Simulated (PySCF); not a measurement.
C2H7N, SMILES CCN. Atoms are numbered in the order given.

```xyz
10

C      1.1819     0.4546     0.0168
C      0.0501    -0.5541    -0.1032
N     -1.2471     0.1186    -0.0016
H      2.1528    -0.0324    -0.0916
H      1.0887     1.2263    -0.7486
H      1.1641     0.9454     0.9938
H      0.1911    -1.3471     0.6466
H      0.0954    -1.0374    -1.0826
H     -2.0074    -0.5444    -0.0960
H     -1.3471     0.5561     0.9080
```
Charge 0, spin multiplicity 1.

Geometry optimised at B3LYP-D3(BJ)/def2-TZVP. Other conformers were not sampled.

These are r2SCAN/def2-TZVPD (PySCF) values and carry that method's errors.

Mulliken values depend strongly on the basis, most of all with diffuse functions as here. Atomic charges (e):

```csv
atom,Mulliken,meta-Löwdin,IAO
C1,-0.72,-0.35,-0.43
C2,0.00,-0.09,-0.14
N3,-0.50,-0.52,-0.61
H4,0.20,0.11,0.15
H5,0.17,0.12,0.15
H6,0.19,0.11,0.14
H7,0.14,0.08,0.11
H8,0.18,0.11,0.14
H9,0.17,0.21,0.25
H10,0.17,0.21,0.25
```
